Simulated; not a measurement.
Input file:

```yaml
crystal:
  periodic: [false, false, false]
  atoms:
    - {symbol: B, position_ang: [0.000000, -0.179775, 0.786527]}
    - {symbol: N, position_ang: [0.000000, 0.067403, -0.564987]}
    - {symbol: H, position_ang: [0.000000, 0.657847, 1.639246]}
    - {symbol: H, position_ang: [0.000000, 0.995722, -0.965199]}
    - {symbol: H, position_ang: [0.000000, -0.661987, -1.258945]}
basis:
  gaussian: {orbitals: cc-pVDZ}
magnetization: {spin_polarized: false, initial_magnetization: 1}
correlation: {method: ccsd_t, electrons: outside_noble_gas}
output: {forces: true}
```

```sh
$ dft run in.yaml --threads 1 --pin off --events-out ev --progress --plain --max-ram 2393MiB
```

The program prints:

```
396 factors; integrals over basis functions are off by at most 1.3e-3 eV
mean field evaluation 1: about -2198.2593 eV, gradient 2.6e1 eV
mean field evaluation 2: about -2198.2594 eV, gradient 2.6e1 eV
mean field evaluation 4: about -2200.2329 eV, gradient 2.5e0 eV
mean field evaluation 8: about -2200.2667 eV, gradient 9.9e-5 eV
mean field evaluation 16: about -2200.2665 eV, gradient 9.7e-2 eV
mean field evaluation 32: about -2196.6499 eV, gradient 1.5e-1 eV
mean field -2200.26665283 eV, -80.8583080972 hartree, gradient 1.7e-6 eV, S^2 0.750000; 0 other end points of the search recorded, 0 dependent functions left out
2 core orbitals not correlated: weight in the atoms' cores, before any rotation towards them, 1.000 or more for the frozen orbitals, at most 0.000 for the correlated occupied ones
reference -2200.26665283 eV, -80.8583080972 hartree; 6, 5 occupied and 35, 36 virtual orbitals, 396 factors
second order -6.50203122 eV of doubles, -0.02173590 eV of singles
cycle   1  -6.93262142 eV  change   -4.1e-1 eV  update   6.2e-2
cycle   2  -7.14168027 eV  change   -2.1e-1 eV  update   2.1e-2
cycle   3  -7.18716842 eV  change   -4.5e-2 eV  update   1.1e-2
cycle   4  -7.18335262 eV  change    3.8e-3 eV  update   4.1e-3
cycle   5  -7.18345056 eV  change   -9.8e-5 eV  update   1.4e-3
cycle   6  -7.18327731 eV  change    1.7e-4 eV  update   4.6e-4
cycle   7  -7.18333183 eV  change   -5.5e-5 eV  update   1.6e-4
cycle   8  -7.18336099 eV  change   -2.9e-5 eV  update   5.8e-5
cycle   9  -7.18336435 eV  change   -3.4e-6 eV  update   2.3e-5
cycle  10  -7.18337231 eV  change   -8.0e-6 eV  update   8.9e-6
cycle  11  -7.18337227 eV  change    4.2e-8 eV  update   3.8e-6
cycle  12  -7.18337098 eV  change    1.3e-6 eV  update   1.2e-6
perturbative correction -0.18609308 eV, -0.0068387945 hartree
the calculation of the forces begins
Total energy: -2207.63611689 eV, -81.1291309063 hartree
Atom 0 at     0.000000    -0.179775     0.786527 Å, force    -0.000000    -0.449955     0.526067 eV/Å
Atom 1 at     0.000000     0.067403    -0.564987 Å, force     0.000000     0.090355    -0.287531 eV/Å
Atom 2 at     0.000000     0.657847     1.639246 Å, force    -0.000000     0.282294     0.238416 eV/Å
Atom 3 at     0.000000     0.995722    -0.965199 Å, force    -0.000000     0.415727    -0.166514 eV/Å
Atom 4 at     0.000000    -0.661987    -1.258945 Å, force     0.000000    -0.338420    -0.310437 eV/Å
Dipole moment:     0.000000     0.163944    -0.496616 e Å
```

Forces (eV/Å):
```
B    0.000 -0.450  0.526
N    0.000  0.090 -0.288
H    0.000  0.282  0.238
H    0.000  0.416 -0.167
H    0.000 -0.338 -0.310
```

For the same geometry and basis UCCSDT(Q) lies 31.6 meV lower.

Ran on 1 thread of Intel Xeon Platinum 8259CL, shared host: 3.5 s wall, 0.16 GiB peak host memory.
